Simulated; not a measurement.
Input file:

```yaml
crystal:
  periodic: [false, false, false]
  atoms:
    - {symbol: Ge, position_ang: [-0.005017, 0.014853, 1.040430]}
    - {symbol: Si, position_ang: [-0.005850, -0.177371, -1.232644]}
    - {symbol: N, position_ang: [0.042114, 0.189898, -2.901498]}
    - {symbol: H, position_ang: [-0.060663, 1.232985, -0.314485]}
basis:
  gaussian: {orbitals: STO-3G}
magnetization: {spin_polarized: false, initial_magnetization: 2}
correlation: {method: sc_nevpt2, electrons: outside_noble_gas, active_space: {window: {electrons: 6, orbitals: 7}}}
```

```sh
$ dft run in.yaml --threads 1 --pin off --events-out ev --progress --plain --max-ram 2393MiB
```

Log:

```
349 factors; integrals over basis functions are off by at most 3.3e-5 eV
mean field evaluation 1: about -65063.8928 eV, gradient 4.1e1 eV
mean field evaluation 2: about -65063.9118 eV, gradient 4.1e1 eV
mean field evaluation 4: about -65073.2836 eV, gradient 8.2e0 eV
mean field evaluation 8: about -65074.6311 eV, gradient 4.4e-1 eV
mean field evaluation 16: about -65074.5180 eV, gradient 1.3e0 eV
mean field evaluation 32: about -65074.7112 eV, gradient 6.9e-5 eV
mean field evaluation 64: about -65066.0518 eV, gradient 3.6e0 eV
mean field -65074.71119661 eV, -2391.4515272520 hartree, gradient 2.4e-6 eV, S^2 2.000000; 11 other end points of the search recorded, 0 dependent functions left out
reference -65074.71119661 eV, -2391.4515272520 hartree; 28, 26 occupied and 5, 7 virtual orbitals, 349 factors
state -65077.58609593 eV, -2391.5571778533 hartree
state -65077.58609593 eV, -2391.5571778533 hartree; corrected -65078.98558239 eV, -2391.6086080321 hartree
state -65077.28153184 eV, -2391.5459853292 hartree
state -65077.28153184 eV, -2391.5459853292 hartree; corrected -65079.01459484 eV, -2391.6096742199 hartree
state -65077.28153184 eV, -2391.5459853292 hartree; corrected -65079.01459484 eV, -2391.6096742199 hartree
WARN: the results are in doubt because another end's mean lies 0.305 eV lower, and its corrected mean 0.029 eV higher
Total energy: -65079.01459484 eV, -2391.6096742199 hartree
In doubt: another end's mean lies 0.305 eV lower, and its corrected mean 0.029 eV higher
```

Natural occupations: 1.9317 1.7736 1.0014 0.9956 0.2235 0.0672 0.0069.

Ran on 1 thread of Arm Neoverse V2, shared host: 9 s wall, 0.2 GiB peak host memory.
